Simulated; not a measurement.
# SiSe2 (Ibam, No. 72)

All values below come from r²SCAN+rVV10 (PAW).

Run with plane-wave cutoff 560 eV, 8×8×8 k mesh, Fermi–Dirac smearing 0.01 eV, scalar-relativistic PAW data made under PBE.

Cell (relaxed at this level):

```cif
data_Se4Si2
_chemical_formula_sum 'Si2 Se4'
_space_group_name_H-M_alt 'P 1'
_space_group_IT_number 1
_cell_length_a 6.35879
_cell_length_b 6.35879
_cell_length_c 6.35879
_cell_angle_alpha 123.737
_cell_angle_beta 82.395
_cell_angle_gamma 125.237
loop_
_space_group_symop_operation_xyz
  'x, y, z'
loop_
_atom_site_label
_atom_site_type_symbol
_atom_site_fract_x
_atom_site_fract_y
_atom_site_fract_z
_atom_site_occupancy
Si1 Si 0.75000 0.75000 0.00000 1
Si2 Si 0.25000 0.25000 0.00000 1
Se1 Se 0.12439 0.21463 0.33902 1
Se2 Se 0.87561 0.78537 0.66098 1
Se3 Se 0.37561 0.71463 0.09024 1
Se4 Se 0.62439 0.28537 0.90976 1
```

```yaml
band_gap: 2.03 eV (on the SCF k mesh)
direct gap at Γ: 3.57 eV
```

Spin–orbit coupling is not included.
